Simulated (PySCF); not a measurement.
Match the calculated data to a structure.

All candidates are C6H8.

* Rotational structure: rotational constants A, B, C: 8.912, 1.787, 1.517 GHz [GFN2-xTB]
* UV, first state: lowest singlet excitation: 5.34 eV (232 nm, f = 0.000) [TDDFT PBE0/def2-SVPD]
* UV, strongest line: among the 6 lowest singlet transitions: S2 at 5.63 eV (220 nm, f = 0.318) [TDDFT PBE0/def2-SVPD]
* Polarisability: 76.0 au [PBE0/def2-SVPD]
* 1H NMR: chemical shifts (computed TMS as zero) by class: 5.55 (1 H), 5.49 (1 H), 2.16 (3 H), 1.95 (3 H) ppm [GIAO PBE0/pcSseg-1]
* 13C NMR: chemical shifts (computed TMS as zero) by class: 135.4 (1 C), 128.1 (1 C), 95.7 (1 C), 87.3 (1 C), 27.3 (1 C), 5.6 (1 C) ppm [GIAO PBE0/pcSseg-1]
* Triplet: lowest triplet excitation (Tamm–Dancoff): 3.48 eV [TDA PBE0/def2-SVPD]
* Dipole: 0.72 D [PBE0/def2-SVPD]

Electronic properties: PySCF, gas phase, density fitting. Levels stand in brackets. Geometry: GFN2-xTB; no solvent, vibrations or thermal averaging. NMR classes are plain means over equivalent atoms (diastereotopic ones count apart unless rotation or inversion swaps them), as if these changed places fast.

Task: Which candidate is it?
A. `CC#CC1CC1`
B. `C=C(C)C#CC`
C. `C#CC1CCC1`

Result: B. It is `C=C(C)C#CC`. Numbering: `[CH2:1]=[C:2]([CH3:3])[C:4]#[C:5][CH3:6]`. Its formula, C6H8, gives 3 degrees of unsaturation: 0 rings and 3 π bonds in the structure found. 6 carbons fall into 6 classes; from least to most shielded: fully substituted alkene carbon [C2] (135.4 ppm), terminal =CH2 carbon [C1] (128.1 ppm), alkyne carbon [C5] (95.7 ppm), alkyne carbon [C4] (87.3 ppm), allylic carbon [C3] (27.3 ppm), propargylic carbon [C6] (5.6 ppm). Hydrogen classes from least to most shielded: 1 H on a terminal =CH2 carbon, C1 (5.55 ppm), 1 H on a terminal =CH2 carbon, C1 (5.49 ppm), 3 H on a propargylic carbon, C6 (2.16 ppm), 3 H on an allylic carbon, C3 (1.95 ppm). S1 is mainly HOMO−1→LUMO (weight 0.98); the largest Löwdin shares of the orbital it empties are 0.38 on each of 2 atoms of one kind (alkyne carbon), 0.08 on the propargylic carbon and 0.04 on the fully substituted alkene carbon, of the orbital it fills 0.29 on the terminal =CH2 carbon, 0.24 on the fully substituted alkene carbon, 0.14 on an alkyne carbon and 0.10 on an alkyne carbon. By its constants the optimised geometry is an asymmetric top.

The others, at the same levels:
- `C#CC1CCC1` fails: it has 5 carbon classes against 6; its computed 13C shifts are 93.9 (1 C), 76.9 (1 C), 29.9 (2 C), 23.7 (1 C), 17.9 (1 C) ppm, 1H shifts are 3.04 (1 H), 2.36 (2 H), 2.25 (2 H), 2.00 (1 H), 1.94 (1 H), 1.73 (1 H) ppm and smallest rotational constant is 2.179 GHz (against 1.517 GHz).
- `CC#CC1CC1` fails: it has 5 carbon classes against 6; its computed 13C shifts are 89.6 (1 C), 77.1 (1 C), 10.6 (2 C), 4.8 (1 C), 2.4 (1 C) ppm, 1H shifts are 1.93 (3 H), 1.25 (1 H), 0.63 (2 H), 0.52 (2 H) ppm and lowest singlet excitation is 6.22 eV (199 nm, f = 0.002) (against 5.34 eV).

Wall time of the runs with 14 atoms in the input: PBE0/pcSseg-1 NMR shielding (3 runs), 14 to 22 s each; TDDFT PBE0/def2-SVPD (2 runs), 28 to 34 s each. They ran on one thread of Arm Neoverse N1 (where recorded). Each time covers all that its run computed. Some hosts were shared, so the times are rough.
